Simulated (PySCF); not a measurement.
# One shape, several levels: triplet P4

Aim: a comparison of 6 runs (UHF/STO-3G, U-r2SCAN/def2-SVPD, U-wB97M-V/def2-SVPD, UCAM-B3LYP/def2-SVPD, UM06-L/def2-SVPD, USCS-MP2/def2-SVPD) of triplet P4. 

The calculation is run with PySCF 2.14.0.

2 further runs of the same task are left out: 2 set aside as unsound or not needed. Runs told in other sessions of the task aren't counted.

### 1 The molecule

The species is P4 (4 atoms), meant as a triplet with charge 0. As SMILES of the parent species, `P12P3P1P23`. Geometry: relaxed at PBE0-D4/def2-TZVP. That shape belongs to the parent species and isn't relaxed for this state.

Bond lengths: P1–P2 2.184 Å, P1–P3 2.184 Å, P2–P3 2.184 Å, P1–P4 2.184 Å, P2–P4 2.184 Å, P3–P4 2.184 Å. Some angles: P1–P2–P3 60.0°, P1–P2–P4 60.0°, P3–P2–P4 60.0°, P2–P1–P3 60.0°, P2–P1–P4 60.0°, P3–P1–P4 60.0°, P1–P3–P2 60.0°, P1–P3–P4 60.0°, P2–P3–P4 60.0°, P1–P4–P2 60.0°.

### 2 The energy at UHF/STO-3G (run 1)

Contents of input.py:

```python
from pyscf import gto

molecule = gto.Mole()
molecule.atom = '''
P     -1.369673    -0.188973     2.115359
P      2.447006     0.207492     0.596587
P     -0.349599    -2.063014    -1.416917
P     -0.727734     2.044495    -1.294840
'''
molecule.unit = 'bohr'
molecule.spin = 2
molecule.max_memory = 1860
molecule.verbose = 3
molecule.basis = 'sto-3g'
molecule.build()

hf = molecule.UHF()
hf.conv_tol = 1e-10
hf.kernel()
if not hf.converged:
    hf = hf.newton().run(hf.mo_coeff, hf.mo_occ)

e_tot = hf.e_tot
print('E = %.10f Eh' % e_tot)
```

On the command line:

```bash
$ OMP_NUM_THREADS=1 python input.py
```

What it wrote:

```text
WARN: HOMO 0.114128424064054 >= LUMO -0.232018389749036

converged SCF energy = -1347.46683428201  <S^2> = 2.024937  2S+1 = 3.0165788
E = -1347.4668342820 Eh
```

Run time: 0.64 s. Hardware: 1 thread of Intel Xeon 6975P-C (Granite Rapids), shared host; peak memory 0.12 GiB.

### 3 The energy at U-r2SCAN/def2-SVPD (run 2)

Contents of input.py:

```python
from pyscf import gto, dft

system = gto.M(
    atom=[
    ('P', (-0.724800, -0.100000, 1.119400)),
    ('P', (1.294900, 0.109800, 0.315700)),
    ('P', (-0.185000, -1.091700, -0.749800)),
    ('P', (-0.385100, 1.081900, -0.685200)),
],
    spin=2,
    verbose=4,
    charge=0,
    max_memory=1860,
    basis='def2-svpd',
)

mf = dft.UKS(system, xc='r2scan')
mf.conv_tol = 1e-10
mf.grids.level = 5
mf.kernel()
if not mf.converged:
    mf = mf.newton().run(mf.mo_coeff, mf.mo_occ)

e_final = mf.e_tot
print(f'total energy: {e_final:.8f} hartree')
```

On the command line:

```bash
$ OMP_NUM_THREADS=1 python input.py
```

What it wrote:

```text
PySCF version 2.14.0

[... 58 lines left out ...]
[... the frontier-level lines of each cycle are left out ...]
[... 23 lines left out ...]
[... 23 lines left out ...]
[... 23 lines left out ...]
[... 23 lines left out ...]
[... 23 lines left out ...]
[... 23 lines left out ...]
[... 1 line left out ...]
cycle= 25 E= -1364.77817402703  delta_E= -2.46e-10  |g|= 6.98e-06  |ddm|= 0.000115


cycle= 26 E= -1364.77817402713  delta_E= -1.03e-10  |g|= 2.57e-06  |ddm|= 7.37e-05


cycle= 27 E= -1364.77817402715  delta_E= -1.93e-11  |g|= 1.51e-06  |ddm|= 4.28e-05


Extra cycle  E= -1364.77817402715  delta_E= 5.46e-12  |g|= 3.75e-06  |ddm|= 1.34e-05
converged SCF energy = -1364.77817402715  <S^2> = 2.0134926  2S+1 = 3.0089816
total energy: -1364.77817403 hartree
```

Run time: 49 s. Hardware: 1 thread of Intel Xeon 6975P-C (Granite Rapids), shared host; peak memory 0.56 GiB.

Run 3 isn't shown in full; the table further down has it.

### 4 The energy at UCAM-B3LYP/def2-SVPD (run 4)

Contents of input.py:

```python
from pyscf import gto, dft

molecule = gto.Mole()
molecule.atom = 'P -0.724800 -0.100000 1.119400; P 1.294900 0.109800 0.315700; P -0.185000 -1.091700 -0.749800; P -0.385100 1.081900 -0.685200'
molecule.verbose = 4
molecule.spin = 2
molecule.basis = 'def2-svpd'
molecule.charge = 0
molecule.max_memory = 1860
molecule.build()

ks = dft.UKS(molecule)
ks.xc = 'cam-b3lyp'
ks.grids.level = 5
ks.conv_tol = 1e-10
ks.kernel()
if not ks.converged:
    ks = ks.newton().run(ks.mo_coeff, ks.mo_occ)

e_final = ks.e_tot
print('E(%s) = %.9f' % ('CAM-B3LYP', e_final))
```

On the command line:

```bash
$ OMP_NUM_THREADS=1 python input.py
```

What it wrote:

```text
PySCF version 2.14.0

[... 53 lines left out ...]
[... the frontier-level lines of each cycle are left out ...]
[... 13 lines left out ...]
[... 17 lines left out ...]
[... 17 lines left out ...]
[... 18 lines left out ...]
[... 17 lines left out ...]
[... 17 lines left out ...]
[... 1 line left out ...]
cycle= 44 E= -1364.87014440963  delta_E= -3.59e-10  |g|= 2.84e-06  |ddm|= 0.000154


cycle= 45 E= -1364.87014440976  delta_E= -1.31e-10  |g|= 1.93e-06  |ddm|= 9.28e-05


cycle= 46 E= -1364.87014440982  delta_E= -6.55e-11  |g|= 1.28e-06  |ddm|= 5.77e-05


Extra cycle  E= -1364.87014440983  delta_E= -1.82e-12  |g|= 1.15e-06  |ddm|= 9.88e-06
converged SCF energy = -1364.87014440983  <S^2> = 2.0102423  2S+1 = 3.0068204
E(CAM-B3LYP) = -1364.870144410
```

Wall time 74 s (1 thread of Intel Xeon 6975P-C (Granite Rapids), shared host); peak memory 0.51 GiB.

Run 5 isn't shown in full; the table further down has it.

### 5 A single-point energy at USCS-MP2/def2-SVPD (run 6)

Contents of geometry.xyz:

```xyz
4

P     -0.724800    -0.100000     1.119400
P      1.294900     0.109800     0.315700
P     -0.185000    -1.091700    -0.749800
P     -0.385100     1.081900    -0.685200
```

Contents of input.py:

```python
from pyscf import gto, scf, mp

system = gto.Mole()
system.atom = 'geometry.xyz'
system.verbose = 4
system.charge = 0
system.spin = 2
system.max_memory = 1860
system.basis = 'def2-svpd'
system.build()

mf = scf.UHF(system)
mf.conv_tol = 1e-10
mf.kernel()
if not mf.converged:
    mf = mf.newton().run(mf.mo_coeff, mf.mo_occ)

pt = mp.MP2(mf, frozen=20).run()
etot = mf.e_tot + 1.2 * pt.e_corr_os + pt.e_corr_ss / 3
print('Final energy', etot)
```

On the command line:

```bash
$ OMP_NUM_THREADS=1 python input.py
```

What it wrote:

```text
PySCF version 2.14.0

[... 37 lines left out ...]
[... the frontier-level lines of each cycle are left out ...]
[... 1 line left out ...]
[... 1 line left out ...]
[... 142 lines left out ...]
converged SCF energy = -1362.39397785549  <S^2> = 2.0372043  2S+1 = 3.0247012
[... 1 line left out ...]
******** <class 'pyscf.mp.ump2.UMP2'> ********
nocc = (np.int64(11), np.int64(9)), nmo = (76, 76)
frozen orbitals 20
E(UMP2) = -1362.8468328367  E_corr = -0.452854981212655
E(SCS-UMP2) = -1362.8279235194  E_corr = -0.433945663908849
E_corr(same-spin) = -0.126323438707312
E_corr(oppo-spin) = -0.326531542505343
Final energy -1362.8279235193963
```

It took 3.6 s on 1 thread of Intel Xeon 6975P-C (Granite Rapids), shared host; peak memory 0.23 GiB.

### 6 Overview of the runs

```tsv
run	level	integration grid	nlc grid	energy (Eh)	dipole moment (D) of the reference	HOMO energy (eV)	⟨S²⟩	wall time
1	UHF/STO-3G	–	–	-1347.466834	0.22	-1.44	2.025	0.64 s
2	U-r2SCAN/def2-SVPD	5	–	-1364.778174	0.57	-2.42	2.013	49 s
3	U-wB97M-V/def2-SVPD	5	1	-1364.791298	0.61	-4.66	2.005	3.6 min
4	UCAM-B3LYP/def2-SVPD	5	–	-1364.870144	0.60	-4.14	2.010	74 s
5	UM06-L/def2-SVPD	5	–	-1364.884702	0.49	-2.12	2.007	51 s
6	USCS-MP2/def2-SVPD	–	–	-1362.827924	0.64	-5.52	2.037	3.6 s
```

### 7 Outcome

| quantity | value |
| --- | --- |
| run 6: total energy | -1362.82792 Eh |
| run 6: dipole moment (Hartree–Fock density) | 0.64 D |
| run 6: HOMO energy (Hartree–Fock orbitals) (highest over α and β) | -5.52 eV |
| run 6: LUMO energy (Hartree–Fock orbitals) (lowest over α and β) | -1.53 eV |
| run 6: correlation energy (20 core orbitals frozen) | -433.9 mEh |
| run 6: ⟨S²⟩ of the reference determinant | 2.037 |

What this shows: Over runs 1, 2, 3, 4, 5 the dipole moment (its size) runs from 0.22 D (UHF/STO-3G) to 0.61 D (U-wB97M-V/def2-SVPD). The two ends differ in method and basis. Totals of different functionals can't be ranked against each other. In run 1 the basis is minimal, so the values are rough. All runs together took 6.6 min, the longest 3.6 min.
